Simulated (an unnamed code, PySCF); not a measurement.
Wanted: the gas-phase enthalpy of formation of COC=C(F)F at 298 K. Reaction (SMILES): COC=C(F)F [1,1-difluoro-2-methoxyethene] + 3 C (CH4) + O (H2O) → C=C (C2H4) [ethene] + 2 CF (CH3F) + 2 CO (CH4O); bond separation energy.

Each molecule is optimised on its own at B3LYP-D3(BJ)/def2-TZVP (unnamed code), one conformer each, not searched for the lowest. Valence correlation only, unless marked. Open shells are spin-unrestricted. Spin-orbit coupling is left out. No relativistic terms. CBS marks a two-point X^-3 extrapolation of the correlation energy; Hartree-Fock from the larger set. [CCSD(T)-MP2]/basis is that difference in the basis named. Thermal terms are rigid-rotor harmonic-oscillator values from B3LYP-D3(BJ) frequencies (unnamed code or PySCF) at 298.15 K and 1 atm. 1 Eh = 627.5095 kcal/mol. PBE is always shown; the other two functionals were drawn at random. The atomisation route leaves out scalar relativity and anharmonic zero-point terms, the atoms' spin-orbit terms, and in the frozen-core level the core correlation. Atomic data: G2/97 table in ASE.

Tabulated enthalpies of formation of the partners: C (CH4) -17.8 kcal/mol, ATcT 1.112; C=C (C2H4) 12.6 kcal/mol, ATcT 1.112; CF (CH3F) -56.5 kcal/mol, ATcT 1.112; CO (CH4O) -48.0 kcal/mol, ATcT 1.112; O (H2O) -57.8 kcal/mol, ATcT 1.112.

```csv
level,computed ΔH of the reaction (kcal/mol),ΔHf by atomisation and measured atoms (kcal/mol)
PBE/def2-TZVPD (unnamed code),28.5,-148.0
B3LYP-D3(BJ)/def2-TZVPD (unnamed code + dftd3),24.8,-110.4
PBE0-D4/def2-TZVPD (unnamed code + dftd4),27.9,-118.7
"RI-MP2/CBS(cc-pVTZ,cc-pVQZ)+[CCSD(T)-MP2]/cc-pVTZ (unnamed code)",24.5,-110.2
```

Task: Derive ΔHf from the reaction at each level, and compare how far the levels part by the two routes.

Result: 
The partners sum to -85.2 kcal/mol (products minus other reactants), so ΔHf = (-85.2 - ΔH):
- PBE/def2-TZVPD: -113.7
- B3LYP-D3(BJ)/def2-TZVPD: -110.0
- PBE0-D4/def2-TZVPD: -113.1
- RI-MP2/CBS(cc-pVTZ,cc-pVQZ)+[CCSD(T)-MP2]/cc-pVTZ: -109.7
All levels span 4.0 kcal/mol by the reaction and 37.8 by atomisation; without PBE they span 3.4 and 8.5. The target has no sound value in the tables used.
